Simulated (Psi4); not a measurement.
# SF (Monosulfur monofluoride): U-r2SCAN/cc-pVDZ (sweep point 1)

Aim: the vertical doublet–quartet gap of SF (Monosulfur monofluoride) at U-r2SCAN/cc-pVDZ (sweep point 1), from 2 runs. 

The results are computed with Psi4 1.11.

### 1 The molecule

The species is SF (2 atoms), meant as a doublet with charge 0. SMILES: `F[S]`. The shape is that of a PBE0-D4/def2-TZVP optimisation.

Bond lengths: F1–S2 1.594 Å.

### 2 The energy at U-r2SCAN/cc-pVDZ (sweep point 1)

input.in

```
memory 1.6 GB

molecule molecule1 {
  0 2
  F      0.000000     0.000000     0.016120
  S      0.000000     0.000000     1.610410
  units angstrom
  symmetry c1
}

set basis cc-pVDZ
set reference uks
set puream true
set scf_type pk
set dft_radial_points 99
set dft_spherical_points 590
set maxiter 100

energy_value, wavefunction = energy("r2scan", return_wfn=True)
print_variables()
```

Launch:

```bash
$ psi4 -i input.in -o input.out -n 1
```

input.out:

```text
[...]
  Running in c1 symmetry.
[...]
  Nuclear repulsion =   47.796522801046237
[...]
  Multiplicity = 2
[...]
  Nalpha       = 13
  Nbeta        = 12
[...]
    Number of basis functions: 32
[...]
   @UKS iter   1:  -497.86970815255000   -1.78270e-01   6.71466e-03 ADIIS/DIIS
[...]
   @UKS iter   9:  -497.88629228218690   -1.55086e-09   2.99057e-07 DIIS
[...]
   @S^2 Observed:                7.543639487E-01
[...]
    Orbital Energies [Eh]
    ---------------------
    Alpha Occupied:
       1A    -88.637761     2A    -24.549903     3A     -7.931178
       4A     -5.882091     5A     -5.881556     6A     -5.862768
       7A     -1.209311     8A     -0.689019     9A     -0.468590
      10A     -0.454896    11A     -0.433701    12A     -0.275376
      13A     -0.229415
    Alpha Virtual:
      14A     -0.077148    15A      0.428452    16A      0.437718
      17A      0.471606    18A      0.472360    19A      0.516056
      20A      0.517091    21A      0.523266    22A      0.563054
      23A      0.769768    24A      1.192023    25A      1.206094
[...]
  @UKS Final Energy:  -497.88629228218690
   => Energetics <=
    Nuclear Repulsion Energy =             47.7965228010462369
    One-Electron Energy =                -783.8087686107994614
    Two-Electron Energy =                 274.1824741696459569
    DFT Exchange-Correlation Energy =     -36.0565206420795690
    Empirical Dispersion Energy =           0.0000000000000000
    VV10 Nonlocal Energy =                  0.0000000000000000
    Total Energy =                       -497.8862922821869006
[...]
 Multipole Moments:
 ------------------------------------------------------------------------------------
     Multipole            Electronic (a.u.)      Nuclear  (a.u.)        Total (a.u.)
 ------------------------------------------------------------------------------------
 L = 1.  Multiply by 2.5417464519 to convert [e a0] to [Debye]
 Dipole X            :          0.0000000            0.0000000            0.0000000
 Dipole Y            :         -0.0000000            0.0000000           -0.0000000
 Dipole Z            :         -0.6451318            0.9590779            0.3139462
 Magnitude           :                                                    0.3139462
[...]
```

Wall time 7.2 s (1 thread of Intel Xeon at 2.70GHz, shared host); peak memory 0.55 GiB.

### 3 The quartet

calc.dat

```
memory 1.6 GB

molecule {
  0 4
  F      0.000000     0.000000     0.016120
  S      0.000000     0.000000     1.610410
  symmetry c1
}

set {
  basis cc-pVDZ
  reference uks
  puream true
  scf_type pk
  dft_radial_points 99
  dft_spherical_points 590
  maxiter 100
}

energy("r2scan")
```

Launch:

```bash
$ psi4 -n 1 calc.dat calc.out
```

calc.out:

```text
[...]
  Running in c1 symmetry.
[...]
  Nuclear repulsion =   47.796522801046237
[...]
  Multiplicity = 4
[...]
  Nalpha       = 14
  Nbeta        = 11
[...]
    Number of basis functions: 32
[...]
   @UKS iter   1:  -497.76031194930943   -6.88739e-02   8.75072e-03 ADIIS/DIIS
[...]
   @UKS iter   8:  -497.78551928834958   -3.65412e-09   8.20698e-07 DIIS
[...]
   @S^2 Observed:                3.752716551E+00
[...]
    Orbital Energies [Eh]
    ---------------------
    Alpha Occupied:
       1A    -88.653823     2A    -24.521995     3A     -7.943362
       4A     -5.891553     5A     -5.891553     6A     -5.888778
       7A     -1.199236     8A     -0.720011     9A     -0.478640
      10A     -0.447329    11A     -0.447329    12A     -0.286378
      13A     -0.286378    14A     -0.111735
    Alpha Virtual:
      15A      0.401471    16A      0.428472    17A      0.428472
      18A      0.444627    19A      0.467161    20A      0.467161
      21A      0.516040    22A      0.516040    23A      0.741958
      24A      1.200820    25A      1.200820    26A      1.211462
[...]
  @UKS Final Energy:  -497.78551928834958
   => Energetics <=
    Nuclear Repulsion Energy =             47.7965228010462369
    One-Electron Energy =                -783.7591009158536508
    Two-Electron Energy =                 274.2747584686284199
    DFT Exchange-Correlation Energy =     -36.0976996421705252
    Empirical Dispersion Energy =           0.0000000000000000
    VV10 Nonlocal Energy =                  0.0000000000000000
    Total Energy =                       -497.7855192883495761
[...]
 Multipole Moments:
 ------------------------------------------------------------------------------------
     Multipole            Electronic (a.u.)      Nuclear  (a.u.)        Total (a.u.)
 ------------------------------------------------------------------------------------
 L = 1.  Multiply by 2.5417464519 to convert [e a0] to [Debye]
 Dipole X            :         -0.0000000            0.0000000           -0.0000000
 Dipole Y            :         -0.0000000            0.0000000           -0.0000000
 Dipole Z            :         -0.6762520            0.9590779            0.2828260
 Magnitude           :                                                    0.2828260
[...]
```

Run time: 7.2 s. Hardware: 1 thread of Intel Xeon at 2.70GHz, shared host; peak memory 0.55 GiB.

### 4 What came out

At U-r2SCAN/cc-pVDZ (sweep point 1):

| quantity | value |
| --- | --- |
| doublet: total energy | -497.88629 Eh |
| doublet: dipole moment | 0.80 D |
| doublet: HOMO energy (highest over α and β) | -5.85 eV |
| doublet: LUMO energy (lowest over α and β) | -5.04 eV |
| doublet: ⟨S²⟩ | 0.754 |
| quartet: total energy | -497.78552 Eh |
| quartet: dipole moment | 0.72 D |
| quartet: HOMO energy (highest over α and β) | -3.04 eV |
| quartet: ⟨S²⟩ | 3.753 |
| vertical energy of the quartet above the doublet | 2.742 eV |

**Reading.** At this shape the quartet lies 2.74 eV (265 kJ/mol) above the doublet.
